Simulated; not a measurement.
## Bulk modulus of 6H-SiC (P6₃mc, No. 186) at several levels of theory

No measured value is used here.

| level (code) | value (GPa) | cell (Å³/atom) |
|---|---|---|
| LDA | ? | 10.14 |
| PBE | 213 | 10.50 |
| PBEsol | 222 | 10.33 |
| r²SCAN | 227 | 10.33 |

Task: What belongs in the gaps?

Result: 
- LDA, value (GPa): 230

Each level is taken at its own relaxed cell. Cutoffs differ between the levels. The program's density-functional and Hartree–Fock values are scalar-relativistic unless marked +SOC, with PAW data made under PBE.
